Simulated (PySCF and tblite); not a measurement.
Electronic barriers of bond rotations, on GFN2-xTB stationary points: by GFN2-xTB itself (tblite) and by PBE0/pcSseg-2 + D3(BJ) single points (PySCF). Paths on which the two differ by 5 kcal/mol or more were left out, since the structures then suit only one of them.

```csv
molecule,motion,GFN2-xTB (kcal/mol),DFT (kcal/mol)
[CH2:1]=[CH:2][C:3](=[O:4])[Cl:5],"rotation about the C2–C3 bond (torsion C1–C2–C3–O4 from 0° to 180°, rising)",3.6,5.9
[CH2:1]=[CH:2][C:3](=[CH2:4])[F:5],"rotation about the C2–C3 bond (torsion C1–C2–C3–C4 from 180° to 360°, rising)",5.4,7.3
[CH2:1]=[C:2]([Cl:3])[CH:4]=[O:5],"rotation about the C2–C4 bond (torsion C1–C2–C4–O5 from 0° to 180°, rising)",5.4,7.4
[O:1]=[CH:2]/[CH:3]=[CH:4]/[OH:5],"rotation about the C4–O5 bond (torsion C3–C4–O5–H from 0° to 180°, rising)",10.1,?
[CH:1]#[C:2][C:3](=[O:4])[OH:5],"rotation about the C3–O5 bond (torsion C2–C3–O5–H from 180° to 360°, rising)",12.6,11.5
[O:1]=[CH:2]/[CH:3]=[CH:4]\[OH:5],"rotation about the C2–C3 bond (torsion O1–C2–C3–C4 from 0° to 180°, rising)",14.8,19.8
[O:1]=[CH:2][OH:3],"rotation about the C2–O3 bond (torsion O1–C2–O3–H from 0° to 180°, rising)",14.9,13.1
```

Q: Fit a straight line to the complete rows and predict the DFT barrier of O=C/C=C/O.

A: DFT = 2.49 + 0.8834·GFN2 (6 points, rms 2.2 kcal/mol, correlation 0.886). At 10.1 this gives 11.4 kcal/mol; the calculation itself gave 8.1 kcal/mol, so the fit is off by 3.3.

For scale, the study of O=C/C=C/O took 65 s on 1 thread of Intel Xeon @ 2.60GHz, shared host (rough), peak memory 0.86 GiB, launched as `OMP_NUM_THREADS=1 python ens_run.py task.json out`.
